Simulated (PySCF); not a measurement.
Cost against size for one kind of job: PySCF, delta-SCF UKS SCAN, pcX-2 on the ionised atom, pcseg-1 elsewhere, spin-free X2C. Hardware: an Arm Neoverse N1 with one thread, on a shared host. Other jobs ran on the host; a repeat could differ by tens of per cent or more.

| species (SMILES) | atoms | electrons | basis functions | SCF cycles | core holes | wall time |
| --- | --- | --- | --- | --- | --- | --- |
| [F][Na] | 2 | 20 | 59 | 27 | 2 | 1.6 s |
| B=C | 5 | 14 | 74 | 33 | 2 | ? |
| CC(=O)Cl | 7 | 40 | 117 | 81 | 5 | ? |
| [H]/N=C\C(=C)[SiH2]F | 12 | 54 | 160 | 134 | 7 | 1.9 min |
| C#CC/C(Br)=C\CF | 14 | 86 | 186 | 149 | 7 | ? |

Problem. Estimate the withheld figures.

Solution. `B=C`: 4.1 s; `CC(=O)Cl`: 22 s; `C#CC/C(Br)=C\CF`: 3.2 min.

Problem. With all rows, how does the wall time grow with the number of basis functions N?

Solution. A straight line through log(time) against log(N) has slope 4.2 between N = 59 and 186, and the rows scatter about it by a factor of about 1.2 (standard error of the fit). This is a fit to these rows, whose iteration counts differ, not the method's formal scaling.

Problem. Which species took longest, and how many times the shortest run?

Solution. `C#CC/C(Br)=C\CF`, at 3.2 min: about 120 times the shortest (1.6 s).
